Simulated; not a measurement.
The same path of C2H4OS (8 atoms, charge 0, multiplicity 1) was run twice with different band settings. Lost on the way: O3–H8. Made: S4–H8.

Computed with RKS revPBE-D4/def2-SVPD.

Relaxed end points:

```xyz
8
Properties=species:S:1:pos:R:3
C 0.143 0.970 -0.063
C -0.072 -0.511 -0.201
O -0.062 -1.123 1.004
S -0.298 -1.338 -1.615
H 1.098 1.161 0.466
H -0.663 1.405 0.562
H 0.155 1.458 -1.049
H -0.208 -2.080 0.840
```

```xyz
8
Properties=species:S:1:pos:R:3
C 0.131 0.838 0.076
C 0.443 -0.615 0.381
O 1.310 -0.992 1.143
S -0.579 -1.868 -0.472
H 0.822 1.481 0.648
H -0.915 1.071 0.354
H 0.244 1.036 -1.008
H -1.365 -1.007 -1.177
```

Common settings: movable images 7; climbing image yes; spring 5.0 eV/Å²; optimiser quadratic models (default); start path through a guess of the saddle point; iteration limit 60; end points relaxed.

| run | force threshold |
| --- | --- |
| 1 | 0.05 eV/Å |
| 2 | 0.2 eV/Å |

Problem. What does each run give, and how far can it be trusted?

Solution. Run 1: converged after 23 iterations, highest image 1.019 eV above the first end. The profile has 2 maxima (images 3, 6) with wells between them (image 4): this band takes more than one step, which may be the mechanism or a detour left from its start path. A structure lower than the last end lies on the path between it and the top, so the climb from that side starts below the end, which may itself be a saddle point or a shallow side well. A vibrational analysis at the climbing image gives one clearly imaginary mode, 1517i cm⁻¹: a first-order saddle point.
Run 2: converged after 16 iterations, highest image 1.021 eV above the first end. The threshold of 0.2 eV/Å is loose, so the images may lie well off the minimum-energy path. The profile has 2 maxima (images 3, 6) with wells between them (image 4): this band takes more than one step, which may be the mechanism or a detour left from its start path. A structure lower than the last end lies on the path between it and the top, so the climb from that side starts below the end, which may itself be a saddle point or a shallow side well. Another band between the same ends (7 images) ends at a top of the same energy, where a vibrational analysis finds 1 clearly imaginary mode.
The orbitals stay closed-shell, which can raise the energy where a bond breaks towards radicals; this wasn't checked here.

Wall time of the runs: revPBE-D4/def2-SVPD relaxation (2 runs, 8 atoms), 22 to 27 s each; revPBE-D4/def2-SVPD vibrational analysis, 40 s; revPBE-D4/def2-SVPD path search (2 runs, 8 atoms), 2.6 to 3.6 min each. They ran on 2 threads of Intel Xeon Platinum 8375C (Ice Lake). Launch command: `dft run input.yaml --threads 2 --pin off --max-ram 3072MiB --backend cpu --events-out ev --progress --plain --runs-dir out`. The times give a sense of scale, and aren't a controlled comparison. The hosts were shared, and the program was a development build.
